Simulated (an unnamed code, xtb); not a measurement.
Final energies of methylamine (drawn as CN), multiplicity 1 in kcal/mol relative to the start "every atom displaced at random, sigma 0.10 A", each level at its own relaxed geometry (xtb for GFN2-xTB, else the unnamed code in def2-TZVP; correlated levels with the program's default frozen cores; the unnamed code runs restricted). A few starts can't show that the lowest structure is among them.

CCSD(T) started from a stationary point reached with frozen-core MP2/def2-TZVP, and so inherits that basin.

The structure taken as zero, at frozen-core CCSD(T)/def2-TZVP:

```xyz
7

C     -0.5610     0.1093    -0.0445
N      0.8777    -0.0834    -0.2626
H     -1.1165    -0.5375    -0.7291
H     -0.8243     1.1427    -0.2860
H     -0.9074    -0.1001     0.9779
H      1.1311    -1.0400    -0.0320
H      1.4005     0.5089     0.3764
```
Charge 0, spin multiplicity 1.

```json
[
 {"start": "every atom displaced at random, sigma 0.10 A", "ends at CCSD(T) as": "same bonds (Cs)", "GFN2-xTB": "0.0", "MP2": "0.0", "CCSD(T)": "0.0"},
 {"start": "positions of C1 and N2 exchanged", "ends at CCSD(T) as": "[CH2-][NH3+] (Cs)", "GFN2-xTB": "77.4", "MP2": "66.2", "CCSD(T)": "[?]"}
]
```

Task: Estimate the withheld CCSD(T) energies.

Result: 
- positions of C1 and N2 exchanged, CCSD(T): 65.5
